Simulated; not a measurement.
Reactions of C₄H₈O₂ (`CC1OCCO1`).

Calculated with an electronic-structure code (gas phase, PBE0-D4/def2-TZVP geometries, no zero-point term in ΔE). CCSD(T)/CBS adds triple-zeta CCSD(T) − MP2 to the extrapolated MP2 energy (def2 sets, frozen cores). This one scheme is used for every species, atoms too. Functionals use def2-TZVPP. No spin–orbit coupling; open shells (•) take unrestricted orbitals. Spin–orbit coupling would lower the free atoms: a little for C, O. Each species was taken in one conformer, which may not be the lowest.

```json
{"reaction": "`CC1OCCO1` → `C1COCOC1`", "CCSD(T)/CBS(def2) (eV)": "0.05"}
{"reaction": "`CC1OCCO1` → `CCCC(=O)O`", "CCSD(T)/CBS(def2) (eV)": "-1.25"}
{"reaction": "`CC1OCCO1` → `CCC(=O)OC`", "CCSD(T)/CBS(def2) (eV)": "-0.82"}
{"reaction": "`CC1OCCO1` → `C=COCCO`", "CCSD(T)/CBS(def2) (eV)": "0.58"}
{"reaction": "`CC1OCCO1` → 4 C• + 8 H• + 2 O•", "CCSD(T)/CBS(def2) (eV)": "?"}
```

**Question.** Fill in the missing values. (Estimate.)

**Answer.** The calculation gave: `CC1OCCO1` → 4 C• + 8 H• + 2 O•: +59.06 eV.

Largest T1 diagnostic: 0.013, for `CCC(=O)OC`.

Wall times of runs on species here: PBE0-D4/def2-TZVP vibrational analysis (2 runs), 93 s to 2.1 min each. They ran on one NVIDIA H100 GPU, with 2 threads of AMD EPYC 7R13 (where recorded). Some shared hosts and GPUs; development build.
